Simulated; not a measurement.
Results of HSE06-D3(BJ) (PAW) for rock-salt SrS.

Run with plane-wave cutoff 460 eV, 8×8×8 k mesh, Fermi–Dirac smearing 0.01 eV, scalar-relativistic PAW data made under PBE.

The cell is scaled about its equilibrium volume:

```json
[
 {"V (Å³/atom)": "24.827", "P (GPa)": "3.39", "direct gap at Γ (eV)": "5.279", "smallest gap on the k mesh (eV)": "3.223"},
 {"V (Å³/atom)": "25.481", "P (GPa)": "1.63", "direct gap at Γ (eV)": "5.114", "smallest gap on the k mesh (eV)": "3.291"},
 {"V (Å³/atom)": "26.134", "P (GPa)": "0.09", "direct gap at Γ (eV)": "4.958", "smallest gap on the k mesh (eV)": "3.353"},
 {"V (Å³/atom)": "26.724", "P (GPa)": "-1.13", "direct gap at Γ (eV)": "4.824", "smallest gap on the k mesh (eV)": "3.404"},
 {"V (Å³/atom)": "27.441", "P (GPa)": "-2.44", "direct gap at Γ (eV)": "4.668", "smallest gap on the k mesh (eV)": "3.459"}
]
```

The fundamental gap (3.36 eV at the equilibrium volume, on the SCF mesh) lies elsewhere than Γ–Γ.

Spin–orbit coupling is not included.
